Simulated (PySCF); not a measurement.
Stepwise substitution at one centre (B Cl-CH3). All species are isolated molecules in the gas phase. Strings in code marks are SMILES.

The LUMO from two functionals at the same geometries (PBE0-D4/def2-TZVP), both in PySCF: PBE-D3(BJ)/def2-TZVP and PBE0-D4/def2-TZVP. 

```tsv
species	PBE-D3(BJ)/def2-TZVP (eV)	PBE0-D4/def2-TZVP (eV)
0 of 3 Cl replaced by CH3 (`ClB(Cl)Cl`)	-2.61	-1.69
1 of 3 Cl replaced by CH3 (`CB(Cl)Cl`)	-2.18	-1.22
2 of 3 Cl replaced by CH3	-1.67	-0.67
3 of 3 Cl replaced by CH3 (`CB(C)C`)	-1.15	-0.11
```

Over these rows, drawn at random from the members with no instability flagged (it was tested for open shells, ions and some series alone), PBE minus PBE0-D4: mean -0.98 eV, from -1.04 eV to -0.92 eV.
